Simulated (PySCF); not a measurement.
Species: C₅H₇N.
Atom-mapped SMILES: `[CH2:1]=[CH:2][C:3](=[NH:4])[CH:5]=[CH2:6]` (hydrogens: H7, H8 on C1; H9 on C2; H10 on N4; H11 on C5; H12, H13 on C6)

Computed with PySCF at B3LYP/def2-SVPD, non-relativistic, on one gas-phase PBE0-D3(BJ)/def2-SVP geometry that isn't relaxed in the solvent. The solvent is an IEF-PCM continuum (cavity from Bondi-type radii × 1.2). Specific hydrogen bonds and non-electrostatic terms are outside this model.

Gas phase at B3LYP/def2-SVPD: HOMO -7.13 eV, LUMO -2.12 eV, dipole 2.07 D.

Q: What does the continuum do to the energy, the frontier levels and the dipole at B3LYP/def2-SVPD in tetrahydrofuran and methanol?

A: 
```csv
solvent,ε,E(solvent) − E(gas) (kcal/mol),polarisation term (kcal/mol),distortion of the solute (kcal/mol),HOMO (eV),LUMO (eV),dipole (D)
tetrahydrofuran,7.426,-4.42,-5.17,0.75,-7.18,-2.12,2.81
methanol,32.61,-5.40,-6.55,1.15,-7.20,-2.14,2.98
```

The polarisation term is half the interaction of the solute with the surface charges that it induces; the rest is the cost of distorting the solute's density. The sum is the electrostatic part of solvation alone. From tetrahydrofuran to methanol the lowering changes by a factor 1.22, Onsager's factor (ε − 1)/(2ε + 1) by 1.18 and ε itself by 4.4.

Q: Which radius a makes the point-dipole formula ΔE = −[(ε − 1)/(2ε + 1)]·μ²/a³ give the value in methanol, with the gas-phase dipole?

A: μ = 0.815 au and |ΔE| = 0.00860 Eh give a = 1.76 Å; the farthest nucleus lies 3.49 Å from the centroid of the nuclei, so such a sphere wouldn't even hold the nuclei. The formula assumes a rigid point dipole at the centre of a sphere.

Q: How does the static polarisability (B3LYP/def2-SVPD, frozen core, with the continuum's full static response) change?

A: 
```json
{"medium": "gas", "isotropic (au)": "71.5", "principal values (au)": "45.0, 68.0, 101.6", "⟨r²⟩ of the electrons (bohr²)": "664.8"}
{"medium": "tetrahydrofuran", "isotropic (au)": "92.6", "principal values (au)": "57.7, 90.3, 129.8", "⟨r²⟩ of the electrons (bohr²)": "663.9"}
{"medium": "methanol", "isotropic (au)": "97.7", "principal values (au)": "61.6, 95.9, 135.5", "⟨r²⟩ of the electrons (bohr²)": "663.7"}
```

The isotropic value in methanol is 1.37 times the gas-phase one; no cavity-field correction is applied. ⟨r²⟩ is taken about the centre of nuclear charge.

The values belong to the conformer `[CH2:1]=[CH:2][C:3](=[NH:4])[CH:5]=[CH2:6]`: C1–C2–C3–N4 4°, C2–C3–C5–C6 -155°.

Of two timed runs behind this (TDDFT B3LYP/def2-SVPD; inputs of 13 atoms), the shorter took 8 s of wall time and the longer 9.8 s, on one thread of AMD EPYC 9R45. The hosts were shared, so the times are rough.
